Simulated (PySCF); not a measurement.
C₄H₅NO.
Atom-mapped SMILES: `[NH2:1][c:2]1[cH:3][cH:4][o:5][cH:6]1` (hydrogens: H7, H8 on N1; H9 on C3; H10 on C4; H11 on C6)

Structure used (CAM-B3LYP/6-31G*), in Å, numbered top down from 1:
```
atom  x, y, z in Å
N1     1.651    0.021    0.378
C2     0.264   -0.013    0.181
C3    -0.539    1.086   -0.277
C4    -1.821    0.647   -0.257
O5    -1.889   -0.626    0.178
C6    -0.607   -1.025    0.439
H7     2.066   -0.900    0.443
H8     2.134    0.560   -0.329
H9    -0.192    2.068   -0.568
H10   -2.761    1.112   -0.512
H11   -0.487   -2.032    0.805
```

The calculation used CAM-B3LYP/6-31G* geometry optimisation, gas phase in PySCF 2.14.0.

Masses are those of the commonest isotopes; rigid-rotor values at the optimised geometry. 

(1) Give the principal moments of inertia and the rotational constants in MHz.

(2) What kind of rotor is it?

(3) Is it planar, by Δ = Ic − Ia − Ib?

(4) Give the other two planar moments, Paa and Pbb, and the rms extents of the mass along the axes.

(5) Where do the levels up to J = 5 lie, in MHz?

(6) Which types of transition are allowed, and where do some lines up to J = 2 fall?

Answers

(1) Ia = 55.02, Ib = 144.19, Ic = 198.56 u·Å²; 505379 MHz·u·Å²/I gives A = 9185, B = 3505, C = 2545 MHz.

(2) An asymmetric top. Ray's parameter κ = (2B − A − C)/(A − C) = -0.711; −1 is the prolate and +1 the oblate limit.

(3) Not planar: Δ = Ic − Ia − Ib = -0.66 u·Å². For a rigid frame Δ = −2 Σ m c², so Σ m c² = 0.33 u·Å² lies off the ab plane: 0.28 from hydrogen and 0.05 from heavier atoms. The atom farthest from that plane is 0.48 Å away.

(4) Paa = Σ m a² = (Ib + Ic − Ia)/2 = 143.86 and Pbb = Σ m b² = (Ia + Ic − Ib)/2 = 54.70 u·Å². With the mass M = 83.04 u, the rms extents √(P/M) along a, b and c are 1.32, 0.81, 0.06 Å.

(5) Above 0(0,0):
J = 1: 1(0,1) 6050, 1(1,1) 11730, 1(1,0) 12690
J = 2: 2(0,2) 18039, 2(1,2) 22870, 2(1,1) 25750, 2(2,1) 42789, 2(2,0) 42900
J = 3: 3(0,3) 35752, 3(1,3) 39515, 3(1,2) 45265, 3(2,2) 60939, 3(2,1) 61488, 3(3,1) 91803, 3(3,0) 91812
J = 4: 4(0,4) 58917, 4(1,4) 61595, 4(1,3) 71136, 4(2,3) 85053, 4(2,2) 86637, 4(3,2) 116205, 4(3,1) 116262, 4(4,1) 159142, 4(4,0) 159143
J = 5: 5(0,5) 87281, 5(1,5) 89036, 5(1,4) 103208, 5(2,4) 115055, 5(2,3) 118522, 5(3,3) 146761, 5(3,2) 146985, 5(4,2) 189640, 5(4,1) 189645, 5(5,1) 244847, 5(5,0) 244847
The levels of one J sum to (2J + 1)J(J + 1)(A + B + C)/3.

(6) The dipole components are |μa| = 1.24 D, |μb| = 0.42 D, |μc| = 1.30 D. Intensities carry the squares of the components, which stand as 0.92 : 0.10 : 1.00 (a : b : c). Some lines, for components of 0.1 D or more:

```tsv
type	branch	J(Ka,Kc)	MHz	lower level (cm⁻¹)
a	Q	1(1,0) ← 1(1,1)	960	0.391
a	Q	2(1,1) ← 2(1,2)	2879	0.763
a	R	1(0,1) ← 0(0,0)	6050	0.000
b	R	2(0,2) ← 1(1,1)	6309	0.391
b	Q	2(1,1) ← 2(0,2)	7711	0.602
a	R	2(1,2) ← 1(1,1)	11141	0.391
b	R	1(1,1) ← 0(0,0)	11730	0.000
b	Q	2(2,0) ← 2(1,1)	17151	0.859
c	R	2(1,1) ← 1(0,1)	19699	0.202
b	Q	2(2,1) ← 2(1,2)	19918	0.763
b	R	2(2,1) ← 1(1,0)	30099	0.423
c	R	2(2,0) ← 1(1,0)	30211	0.423
c	R	2(2,1) ← 1(1,1)	31059	0.391
```

Not checked by CAM-B3LYP/6-31G* frequencies. Zero-point vibration and centrifugal distortion are left out. A rigid rotor knows nothing of inversion at nitrogen, which can split or shift real lines. Quadrupole hyperfine structure (14N) is left out.

Hardware: Arm Neoverse V1, one thread, no GPU, shared host with 32 logical CPUs at a one-minute load of 6.1. Cost: 26 s of wall time, 0.51 GiB resident at most. This is the geometry optimisation.
